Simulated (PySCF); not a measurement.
Predicted microwave data (PBE0-D3(BJ)/def2-SVP geometry optimisation, gas phase (PySCF 2.14.0)) for one isomer of C5H7Cl:

| Item | Value |
| --- | --- |
| Rotational constants | A = 7214, B = 1896, C = 1553 MHz |
| Dipole components | \|μa\| = 1.66 D, \|μb\| = 0.11 D, \|μc\| = 0.11 D |
| Inertial defect | -11.22 u·Å² |
| κ | -0.88 |

Question: Which candidate fits, each taken in the one conformer that was computed?
A. `[CH2:1]=[C:2]([CH3:3])/[CH:4]=[CH:5]/[Cl:6]` with C1–C2–C4–C5 180°
B. `[Cl:1][C:2]1=[CH:3][CH2:4][CH2:5][CH2:6]1` with C2–C3–C4–C5 -13°, C3–C4–C5–C6 21°, C4–C5–C6–C2 -21°, Cl1–C2–C6–C5 -169°
C. `ClC=C1CCC1`
D. `[CH2:1]=[CH:2][C:3](=[CH2:4])[CH2:5][Cl:6]` with C1–C2–C3–C4 -179°, C2–C3–C5–Cl6 -71°
E. `[CH3:1]/[CH:2]=[CH:3]/[CH:4]=[CH:5]/[Cl:6]` with C2–C3–C4–C5 180°

Answer: B. It is ClC1=CCCC1, an asymmetric top, point group C1. The candidates at the same level (rigid rotor, commonest isotopes):

| SMILES | A (MHz) | B (MHz) | C (MHz) | μa (D) | μb (D) | μc (D) | Δ (u·Å²) | point group | rotor |
| --- | --- | --- | --- | --- | --- | --- | --- | --- | --- |
| C=CC(=C)CCl | 3707 | 2270 | 1548 | 1.38 | 0.66 | 0.90 | -32.52 | C1 | asymmetric top |
| C/C=C/C=C/Cl | 25343 | 834.3 | 811.8 | 1.95 | 0.31 | 0.00 | -3.14 | Cs | near-prolate asymmetric top |
| C=C(C)/C=C/Cl | 8240 | 1226 | 1074 | 1.41 | 0.59 | 0.00 | -3.17 | Cs | near-prolate asymmetric top |
| ClC1=CCCC1 | 7214 | 1896 | 1553 | 1.66 | 0.11 | 0.11 | -11.22 | C1 | asymmetric top |
| ClC=C1CCC1 | 8674 | 1520 | 1326 | 1.78 | 0.49 | 0.00 | -9.58 | Cs | near-prolate asymmetric top |

`ClC=C1CCC1` has A 20 % too high; `C=C(C)/C=C/Cl` has B 35 % too low; `C=CC(=C)CCl` has A 49 % too low; `C/C=C/C=C/Cl` has A 251 % too high. No structure here is proved a minimum.

Time and hardware: 5 timed runs behind this (PBE0-D3(BJ)/def2-SVP geometry optimisation; inputs of 13 atoms) took 20 to 51 s of wall time each (median 23 s), on one thread of Arm Neoverse V1 or Intel Xeon Platinum 8488C (where recorded). Some hosts were shared, so the times are rough.
